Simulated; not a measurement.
Geometry optimisation of C4H6F2 (`C/C=C/C(F)F`).

```yaml
crystal:
  periodic: [false, false, false]
  atoms:
    - {symbol: C, position_ang: [-1.410891, -0.430568, -1.308789]}
    - {symbol: C, position_ang: [-0.315481, 0.227631, -0.531714]}
    - {symbol: C, position_ang: [0.329868, -0.314555, 0.516344]}
    - {symbol: C, position_ang: [1.421728, 0.380022, 1.273286]}
    - {symbol: F, position_ang: [1.102207, 0.432615, 2.610441]}
    - {symbol: F, position_ang: [1.604062, 1.663161, 0.832393]}
    - {symbol: H, position_ang: [-1.139318, -0.520647, -2.382748]}
    - {symbol: H, position_ang: [-2.339178, 0.179794, -1.278791]}
    - {symbol: H, position_ang: [-1.648179, -1.441737, -0.923735]}
    - {symbol: H, position_ang: [-0.015902, 1.242991, -0.846660]}
    - {symbol: H, position_ang: [0.084466, -1.327034, 0.881682]}
    - {symbol: H, position_ang: [2.403819, -0.146873, 1.192291]}
basis:
  gaussian: {orbitals: def2-TZVP}
hamiltonian: {xc: pbe0, dispersion: d4}
relax: {f_tol: 0.005, max_steps: 150}
```

```sh
$ dft run in.yaml --threads 4 --pin off --events-out ev --progress --plain --max-ram 10444MiB
```

It prints (some lines left out):

```
Functional definition: PBE0
mean field -9672.73948044 eV, -355.4666194878 hartree, gradient 2.6e-5 eV, S^2 0.000000; 0 other end points of the search recorded, 0 dependent functions left out
relax step   1: F+E_penalty+E_count = -9672.90584486 eV  Δ(F+E_penalty+E_count) = +0.000e0 eV  max|allowed force component| = 5.609e-1 eV/Å  Δτ_max = 0.0000 Å  (30 SCF iters, accepted)
mean field -9672.79168929 eV, -355.4685381276 hartree, gradient 1.3e-5 eV, S^2 0.000000; 0 other end points of the search recorded, 0 dependent functions left out
relax step   2: F+E_penalty+E_count = -9672.95885198 eV  Δ(F+E_penalty+E_count) = -5.301e-2 eV  max|allowed force component| = 2.016e-1 eV/Å  Δτ_max = 0.0244 Å  (32 SCF iters, accepted)
mean field -9672.79573100 eV, -355.4686866579 hartree, gradient 1.2e-5 eV, S^2 0.000000; 0 other end points of the search recorded, 0 dependent functions left out
relax step   3: F+E_penalty+E_count = -9672.96315783 eV  Δ(F+E_penalty+E_count) = -4.306e-3 eV  max|allowed force component| = 3.317e-2 eV/Å  Δτ_max = 0.0131 Å  (32 SCF iters, accepted)
mean field -9672.79581240 eV, -355.4686896493 hartree, gradient 1.2e-5 eV, S^2 0.000000; 0 other end points of the search recorded, 0 dependent functions left out
relax step   4: F+E_penalty+E_count = -9672.96324022 eV  Δ(F+E_penalty+E_count) = -8.239e-5 eV  max|allowed force component| = 1.800e-2 eV/Å  Δτ_max = 0.0101 Å  (32 SCF iters, accepted)
mean field -9672.79591092 eV, -355.4686932696 hartree, gradient 1.2e-5 eV, S^2 0.000000; 0 other end points of the search recorded, 0 dependent functions left out
relax step   5: F+E_penalty+E_count = -9672.96332707 eV  Δ(F+E_penalty+E_count) = -8.685e-5 eV  max|allowed force component| = 8.451e-3 eV/Å  Δτ_max = 0.0043 Å  (32 SCF iters, accepted)
mean field -9672.79592363 eV, -355.4686937368 hartree, gradient 1.2e-5 eV, S^2 0.000000; 0 other end points of the search recorded, 0 dependent functions left out
relax step   6: F+E_penalty+E_count = -9672.96333399 eV  Δ(F+E_penalty+E_count) = -6.919e-6 eV  max|allowed force component| = 1.222e-2 eV/Å  Δτ_max = 0.0028 Å  (32 SCF iters, accepted)
mean field -9672.79593747 eV, -355.4686942453 hartree, gradient 1.2e-5 eV, S^2 0.000000; 0 other end points of the search recorded, 0 dependent functions left out
relax step   7: F+E_penalty+E_count = -9672.96334219 eV  Δ(F+E_penalty+E_count) = -8.204e-6 eV  max|allowed force component| = 5.319e-3 eV/Å  Δτ_max = 0.0013 Å  (32 SCF iters, accepted)
mean field -9672.79594137 eV, -355.4686943887 hartree, gradient 1.2e-5 eV, S^2 0.000000; 0 other end points of the search recorded, 0 dependent functions left out
relax step   8: F+E_penalty+E_count = -9672.96334370 eV  Δ(F+E_penalty+E_count) = -1.506e-6 eV  max|allowed force component| = 1.142e-3 eV/Å  Δτ_max = 0.0011 Å  (32 SCF iters, accepted)
mean field -9672.79594137 eV, -355.4686943887 hartree, gradient 1.2e-5 eV, S^2 0.000000; 1 other end points of the search recorded, 0 dependent functions left out
Total energy: -9672.96337158 eV, -355.4748473353 hartree
Atom 0 at    -1.398792    -0.429646    -1.296559 Å, force    -0.000371    -0.000151    -0.000031 eV/Å
Atom 1 at    -0.309313     0.231648    -0.530703 Å, force     0.000699     0.000029     0.000615 eV/Å
Atom 2 at     0.320900    -0.305080     0.503813 Å, force     0.000098    -0.000470    -0.000268 eV/Å
Atom 3 at     1.409822     0.371583     1.258174 Å, force    -0.001142     0.000350    -0.000314 eV/Å
Atom 4 at     1.095019     0.419278     2.585662 Å, force     0.000008     0.000197    -0.000084 eV/Å
Atom 5 at     1.595624     1.649020     0.842875 Å, force     0.000247    -0.000055     0.000472 eV/Å
Atom 6 at    -1.128641    -0.524187    -2.352800 Å, force     0.000002     0.000074    -0.000042 eV/Å
Atom 7 at    -2.313014     0.170707    -1.261747 Å, force    -0.000064    -0.000084    -0.000115 eV/Å
Atom 8 at    -1.624095    -1.423552    -0.906893 Å, force     0.000059     0.000041     0.000139 eV/Å
Atom 9 at    -0.018828     1.229195    -0.850017 Å, force     0.000016    -0.000015    -0.000051 eV/Å
Atom 10 at     0.073875    -1.300516     0.862753 Å, force    -0.000265     0.000203    -0.000115 eV/Å
Atom 11 at     2.374644    -0.143651     1.179440 Å, force     0.000714    -0.000121    -0.000208 eV/Å
Dipole moment:    -0.122176    -0.323634    -0.386354 e Å
```

It took 30 s on 4 threads of an Arm Neoverse V1 on a shared host, with 0.57 GiB of host memory at the peak.
